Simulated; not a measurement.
# Sodium, bcc: B3LYP at the BLYP geometry

How do the levels change when part of the exchange is made exact, and what does it cost? Spin polarisation is left out. The cell comes from an earlier BLYP relaxation. Exact exchange is dear, so the k-mesh is coarse, and BLYP is run on the same mesh for comparison.

Method: DFT, plane waves (420 eV) with PBE-made PAW files, scalar-relativistic; functionals as named at each step.

## Step 1: The system as given

The structure is cubic, space group Im-3m (No. 229). The conventional cell has a = 4.208 Å, b = 4.208 Å, c = 4.208 Å, α = 90.00°, β = 90.00°, γ = 90.00°. Na (site symmetry m-3m) has 8 Na at 3.64 Å as nearest neighbours.

As a file:

```xyz
1
Lattice="-2.1039 2.1039 2.1039 2.1039 -2.1039 2.1039 2.1039 2.1039 -2.1039" Properties=species:S:1:pos:R:3 pbc="T T T"
Na    0.0000    0.0000    0.0000
```

## Step 2: BLYP on the coarse mesh

The run with BLYP.

input.yaml

```yaml
crystal:
  lattice:
    - [-2.1039229014, 2.1039229014, 2.1039229014]
    - [2.1039229014, -2.1039229014, 2.1039229014]
    - [2.1039229014, 2.1039229014, -2.1039229014]
  atoms:
    - { symbol: Na, position: [0.0, 0.0, 0.0] }
hamiltonian:
  xc: blyp
  pseudopotentials:
    kind: paw
    paw:
      Na: "pseudopotentials/Na.paw"
basis:
  ecutwfc: 420
  fft_grid_basis: typed
kpoints:
  mp_grid: { grid: [6, 6, 6], shift: [0, 0, 0] }
magnetization:
  spin_polarized: false
scf:
  occupations: { method: fermi_dirac, width: 0.1 }
```

Standard output (excerpt; [...] marks lines left out):

```text
Warning: RAYON_NUM_THREADS=4 ignored (pool sized by the plan → 4); use --threads N
[...]
Pseudopotentials: kind: paw
Pseudopotential: Na, paw, valence charge 9, recommended cutoff 420 eV (normal), <dir>
Functional definition: BLYP
[...]
Crystal: 1 atoms, lattice volume = 37.252 Å³
Basis set: ecut = 420 eV, 683 PW (Γ), exchange–correlation on 50×50×50 points (8 copies of the dense FFT grid, shifted against one another)
Bands: 9, of which v1, the nominal top of the filled ones, is band 5 counted from 1 (4 counted from 0)
Symmetry: 48 space group operations
Space group: Im-3m (ITA 229), of the structure as read, at distance tolerance 3.3e-5 Å
k-points: 16 of 216
[...]
SCF iter   1: F=—  HF=-1489.346745 eV  |F-HF|=—  |Δ(HF+E_count)|=         —  Δρ=9.54e-4  dr2=3.32e-4  ethr=1.77e-3  ⟨swp⟩=4.9  Hψ=933  notcnv=0
[...]
SCF iter   6: F=-1489.347178 eV  HF=-1489.347178 eV  |F-HF|=3.10e-8  |Δ(HF+E_count)|=   1.38e-8  Δρ=1.17e-5  dr2=1.87e-8  ethr=1.02e-9  ⟨swp⟩=1.0  Hψ=425  notcnv=0
[...]
SCF converged after 6 iterations
Free energy (F): -1489.347178 eV
[...]
E sigma→0 (E₀):  -1489.331535 eV
Entropy (-TS):   -0.031285 eV (-31.285 meV/atom)
Fermi energy:    2.151173 eV
[...]
```

Run time: 0.28 s. Hardware: 4 threads of an Arm CPU, shared host; peak memory 0.31 GiB.

## Step 3: B3LYP on the coarse mesh

The run with B3LYP.

Changes to input.yaml since step 2:

```diff
@@ -8,3 +8,3 @@
 hamiltonian:
-  xc: blyp
+  xc: b3lyp
   pseudopotentials:
```

Standard output (excerpt; [...] marks lines left out):

```text
Warning: RAYON_NUM_THREADS=4 ignored (pool sized by the plan → 4); use --threads N
[...]
[... 2 set-up lines as earlier in the session ...]
Functional definition: B3LYP
[...]
Crystal: 1 atoms, lattice volume = 37.252 Å³
Basis set: ecut = 420 eV, 683 PW (Γ), exchange–correlation on 50×50×50 points (8 copies of the dense FFT grid, shifted against one another)
Bands: 9, of which v1, the nominal top of the filled ones, is band 5 counted from 1 (4 counted from 0)
[... 2 set-up lines as earlier in the session ...]
k-points: 16 of 216
[...]
SCF iter   1: F=—  HF=-1489.184611 eV  |F-HF|=—  |Δ(HF+E_count)|=         —  Δρ=8.65e-4  dr2=2.83e-4  ethr=1.77e-3  ⟨swp⟩=9.4  Hψ=769  notcnv=0
[...]
Frozen-core exchange: fock
[...]
SCF 2 stopped early in 5 iterations: F = -1489.628362 eV  dr2 = 1.13e-7
[...]
hybrid outer 2: dexx = +4.629e-8 eV, tail = 2.71e-8 eV, Δε = 8.43e-4 eV (about 1.14e-4 eV left of the loop's levels)
hybrid SCF converged: 2 outer / 7 inner (+6 warm-up), last move |dexx| = 4.63e-8 eV, tail = 2.71e-8 eV
Stability not checked: this state was not tested for a lower state beside it, because the functional holds exact exchange (a hybrid, or Hartree-Fock), whose exchange loop this test does not read (fock_operator; see scf.lower_state_search)
Free energy (F): -1489.628328 eV
Frozen-core exchange: fock
[...]
E sigma→0 (E₀):  -1489.613048 eV
Entropy (-TS):   -0.030560 eV (-30.560 meV/atom)
Fermi energy:    2.001559 eV
[...]
--- Band table (eV; the first three rows and the last of 16) ---
  k-point 0: bands = ["-55.3597", "-26.0582", "-26.0582", "-26.0582", "-2.1525", "14.3531", "14.3531"]
[...]
  guard bands above this table: 2 of the run's 9 bands. The solve was not asked for them (output.publish_guard_bands: true or output.eigenvalues: true publishes all)
```

Wall time 2 s (4 threads of an Arm CPU, shared host); peak memory 0.71 GiB.

## Step 4: Side by side

| functional | gap on the mesh | Fermi energy (eV) | SCF cycles | exchange loops | CPU time |
| --- | --- | --- | --- | --- | --- |
| BLYP | none (levels filled in part) | 2.151 | 6 | - | 0.46 s |
| B3LYP | none (levels filled in part) | 2.002 | 13 | 2 | 5.6 s |

## Step 5: Summary of results

| quantity | value |
| --- | --- |
| BLYP: gap | none (levels filled in part) |
| B3LYP: gap | none (levels filled in part) |
| B3LYP: SCF cycles, exchange loops | 13, 2 |
| B3LYP: CPU time over that of BLYP | 12 |

Neither BLYP nor B3LYP shows a clean gap on this mesh. B3LYP cost 12 times the CPU time of BLYP. B3LYP needed 2 outer loops of the exchange operator. The total energies in the logs cannot be compared from one functional to another.
